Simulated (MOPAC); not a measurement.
# CH4SSi (SMILES C[Si]S): PM6-D3

Aim: the adiabatic ionisation energy of CH4SSi at PM6-D3, from 2 runs. 

Program for the calculation: MOPAC 23.2.5.

1 further run of the same task is left out (set aside as unsound or not needed).

## 1. The structure to begin with

The species is CH4SSi (7 atoms), meant as a singlet with charge 0. As SMILES, `C[Si]S`. All atoms were displaced at random from a relaxed shape. The run starts from this shape.

Bond lengths: C1–Si2 1.902 Å, Si2–S3 2.143 Å, C1–H4 1.097 Å, C1–H5 1.104 Å, C1–H6 1.103 Å, S3–H7 1.333 Å. Angles: C1–Si2–S3 95.4°, Si2–C1–H4 117.4°, Si2–C1–H5 108.3°, Si2–C1–H6 110.7°, Si2–S3–H7 95.3°, H4–C1–H5 106.0°, H4–C1–H6 109.3°, H5–C1–H6 104.3°.

## 2. A structure relaxation at PM6-D3

Contents of mol.mop:

```
ef charge=0 gnorm=0.01 mullik gradients cycles=300 disp pm6-d3 aux(precision=6) t=10m threads=1
CH4SSi

C     -0.821835     0.614710    -0.246769
Si     0.535957     0.213802     1.023133
S      1.334102    -1.455171    -0.057863
H     -1.180597    -0.208041    -0.877881
H     -0.433076     1.382177    -0.939055
H     -1.682896     1.100078     0.243203
H      2.314072    -1.705848     0.809824
```

Launch:

```console
$ mopac mol.mop
```

mol.out, cut to the lines that bear on the results:

```text
MOPAC v23.2.5
PM6-D3 CALCULATION RESULTS
[...]
 *  GNORM      - EXIT WHEN GRADIENT NORM DROPS BELOW 0.010
[...]
           Empirical Formula: C H4 Si S  =     7 atoms
      MOLECULAR POINT GROUP   :   C1
[...]
 CYCLE:     1 TIME:   0.008 TIME LEFT: 10.00M  GRAD.:    31.282 HEAT:  30.34213
[...]
 CYCLE:    86 TIME:   0.004 TIME LEFT: 10.00M  GRAD.:     0.016 HEAT:  27.13475
[...]
     SCF FIELD WAS ACHIEVED
[...]
                              SUM =         27.13475 KCAL/MOL = FINAL HEAT OF FORMATION
          TOTAL ENERGY            =       -423.18451 EV
          ELECTRONIC ENERGY       =      -1083.74356 EV
          CORE-CORE REPULSION     =        660.55905 EV
          COSMO AREA              =        116.96 SQUARE ANGSTROMS
          COSMO VOLUME            =        107.67 CUBIC ANGSTROMS
          GRADIENT NORM           =          0.01626          =       0.00614 PER ATOM
          IONIZATION POTENTIAL    =          7.553381 EV
          HOMO LUMO ENERGIES (EV) =         -7.553 -1.406
          NO. OF FILLED LEVELS    =          9
          MOLECULAR WEIGHT        =         76.1881         POINT GROUP:  Cs
[...]
                             CARTESIAN COORDINATES
   1    C       -0.904374448     0.759303989    -0.233647032
   2   Si        0.400038398     0.074814836     0.951136632
   3    S        1.552307033    -1.485683436    -0.052420976
   4    H       -1.610394668    -0.003872632    -0.596422546
   5    H       -0.474250580     1.226135804    -1.133606936
   6    H       -1.498537373     1.533117137     0.281745888
   7    H        2.372441618    -1.780395977     0.988435855
           Empirical Formula: C H4 Si S  =     7 atoms
      MOLECULAR POINT GROUP   :   Cs
[...]
              NET ATOMIC CHARGES AND DIPOLE CONTRIBUTIONS
  ATOM NO.   TYPE          CHARGE      No. of ELECS.   s-Pop       p-Pop       d-Pop
    1          C          -0.786853        4.7869     1.08566     3.70119
    2         Si           0.449735        3.5503     1.80954     1.43153     0.30919
    3          S          -0.474793        6.4748     1.91262     4.45919     0.10298
    4          H           0.197830        0.8022     0.80217
    5          H           0.197809        0.8022     0.80219
    6          H           0.197929        0.8021     0.80207
    7          H           0.218344        0.7817     0.78166
 DIPOLE           X         Y         Z       TOTAL
 POINT-CHG.    -0.175     1.432     2.718     3.077
 HYBRID        -0.926    -0.144    -2.195     2.387
 SUM           -1.101     1.288     0.522     1.773
[...]
 * JOB ENDED NORMALLY *
[...]
```

It took 0.3 s on 1 thread of Arm Neoverse V2, shared host.

Steps, from the record of the run:

```csv
step,energy from the first frame kept (eV),largest force (eV/Å)
0,0.0000,0.7439
4,-0.0761,0.3186
8,-0.1135,0.1382
12,-0.1314,0.0755
16,-0.1363,0.0793
20,-0.1369,0.0071
24,-0.1369,0.0110
28,-0.1369,0.0049
32,-0.1374,0.0519
36,-0.1376,0.0379
40,-0.1378,0.0646
44,-0.1379,0.0565
48,-0.1380,0.0909
52,-0.1382,0.1086
56,-0.1387,0.0051
60,-0.1389,0.0143
64,-0.1389,0.0598
68,-0.1391,0.0014
72,-0.1391,0.0010
76,-0.1391,0.0013
80,-0.1391,0.0023
84,-0.1391,0.0010
85,-0.1391,0.0005
```

After the run. Bond lengths: C1–Si2 1.890 Å, Si2–S3 2.184 Å, C1–H4 1.101 Å, C1–H5 1.101 Å, C1–H6 1.103 Å, S3–H7 1.358 Å. Angles: C1–Si2–S3 109.6°, Si2–C1–H4 113.4°, Si2–C1–H5 113.3°, Si2–C1–H6 109.4°, Si2–S3–H7 97.0°, H4–C1–H5 106.0°, H4–C1–H6 107.1°, H5–C1–H6 107.1°.

## 3. The doublet cation: a geometry optimisation at PM6-D3

Contents of ch4ssi.mop:

```
DOUBLET UHF CYCLES=300 CHARGE=1 GNORM=0.05 DISP PM6-D3 AUX(PRECISION=6) THREADS=1
CH4SSi optimise

C     -0.904374 1     0.759304 1    -0.233647 1
Si     0.400038 1     0.074815 1     0.951137 1
S      1.552307 1    -1.485683 1    -0.052421 1
H     -1.610395 1    -0.003873 1    -0.596423 1
H     -0.474251 1     1.226136 1    -1.133607 1
H     -1.498537 1     1.533117 1     0.281746 1
H      2.372442 1    -1.780396 1     0.988436 1
```

Launch:

```console
$ mopac ch4ssi.mop
```

ch4ssi.out, cut to the lines that bear on the results:

```text
MOPAC v23.2.5
PM6-D3 CALCULATION RESULTS
[...]
 *  GNORM      - EXIT WHEN GRADIENT NORM DROPS BELOW 0.050
[...]
           Empirical Formula: C H4 Si S  =     7 atoms
      MOLECULAR POINT GROUP   :   Cs
[...]
 CYCLE:     1 TIME:   0.012 TIME LEFT:  2.00D  GRAD.:    73.663 HEAT:  198.1094
[...]
 CYCLE:    34 TIME:   0.004 TIME LEFT:  2.00D  GRAD.:     0.046 HEAT:  192.2550
[...]
     SCF FIELD WAS ACHIEVED
[...]
                              SUM =        192.25496 KCAL/MOL = FINAL HEAT OF FORMATION
          TOTAL ENERGY            =       -416.02922 EV
          ELECTRONIC ENERGY       =      -1073.72273 EV
          CORE-CORE REPULSION     =        657.69352 EV
          COSMO AREA              =        114.40 SQUARE ANGSTROMS
          COSMO VOLUME            =        103.54 CUBIC ANGSTROMS
          GRADIENT NORM           =          0.04648          =       0.01757 PER ATOM
          IONIZATION POTENTIAL    =         12.492978 EV
          ALPHA SOMO LUMO (EV)    =        -12.493 -5.657
          BETA  SOMO LUMO (EV)    =        -14.375 -6.749
          NO. OF ALPHA ELECTRONS  =          9
          NO. OF BETA  ELECTRONS  =          8
          MOLECULAR WEIGHT        =         76.1881         POINT GROUP:  Cs
[...]
              NET ATOMIC CHARGES AND DIPOLE CONTRIBUTIONS
  ATOM NO.   TYPE          CHARGE      No. of ELECS.   s-Pop       p-Pop       d-Pop
    1          C          -0.813666        4.8137     1.09214     3.72153
    2         Si           1.025423        2.9746     1.46337     1.09489     0.41632
    3          S          -0.167501        6.1675     1.89129     4.13618     0.14003
    4          H           0.240504        0.7595     0.75950
    5          H           0.240603        0.7594     0.75940
    6          H           0.242239        0.7578     0.75776
    7          H           0.232398        0.7676     0.76760
 DIPOLE           X         Y         Z       TOTAL
 POINT-CHG.    -0.657     2.059     2.827     3.559
 HYBRID        -0.334    -0.139    -0.912     0.981
 SUM           -0.990     1.921     1.915     2.887
[...]
                    (S**2)  =    0.756154
[...]
 * JOB ENDED NORMALLY *
[...]
```

It took 0.16 s on 1 thread of Arm Neoverse V2, shared host.

The path in brief:

```csv
step,energy from the first frame kept (eV),largest force (eV/Å)
0,0.0000,2.1664
2,-0.1288,1.6151
4,-0.2032,0.6135
6,-0.2138,0.1990
8,-0.2241,0.2714
10,-0.2383,0.1905
12,-0.2445,0.1875
14,-0.2503,0.0849
16,-0.2527,0.0858
18,-0.2533,0.0398
20,-0.2536,0.0357
22,-0.2538,0.0117
24,-0.2538,0.0087
26,-0.2538,0.0133
28,-0.2539,0.0025
30,-0.2539,0.0014
32,-0.2539,0.0016
33,-0.2539,0.0013
```

After the run. Bond lengths: C1–Si2 1.816 Å, Si2–S3 2.056 Å, C1–H4 1.114 Å, C1–H5 1.114 Å, C1–H6 1.116 Å, S3–H7 1.366 Å. Angles: C1–Si2–S3 131.2°, Si2–C1–H4 114.3°, Si2–C1–H5 114.2°, Si2–C1–H6 112.4°, Si2–S3–H7 98.6°, H4–C1–H5 104.9°, H4–C1–H6 105.1°, H5–C1–H6 105.1°.

## 4. What came out

Level: PM6-D3.

| quantity | value |
| --- | --- |
| run 1, PM6-D3: total energy at the end | -15.55174 Eh |
| run 1, PM6-D3: dipole moment | 1.77 D |
| run 1, PM6-D3: HOMO energy | -7.55 eV |
| run 1, PM6-D3: LUMO energy | -1.41 eV |
| run 1, PM6-D3: HOMO–LUMO gap | 6.15 eV |
| run 1, PM6-D3: dispersion energy | -2.61 kJ/mol |
| run 1, PM6-D3: heat of formation | 27.1 kcal/mol |
| doublet cation: total energy at the end | -15.28879 Eh |
| doublet cation: HOMO energy (over α and β) | -12.49 eV |
| doublet cation: LUMO energy (over α and β) | -6.75 eV |
| doublet cation: dispersion energy | -2.13 kJ/mol |
| doublet cation: heat of formation | 192.3 kcal/mol |
| doublet cation: ⟨S²⟩ | 0.756 |
| adiabatic ionisation energy (to the doublet cation, no zero-point term) | 7.160 eV |

In words: The adiabatic ionisation energy (to the doublet cation, no zero-point term) is 7.16 eV (691 kJ/mol). The optimisation (run 1, PM6-D3) took 85 steps and changed the energy by -0.139 eV. Mulliken charges (run 1, PM6-D3) run from -1.01 on C1 to +0.74 on Si2. The optimisation (doublet cation) took 33 steps and changed the energy by -0.254 eV.
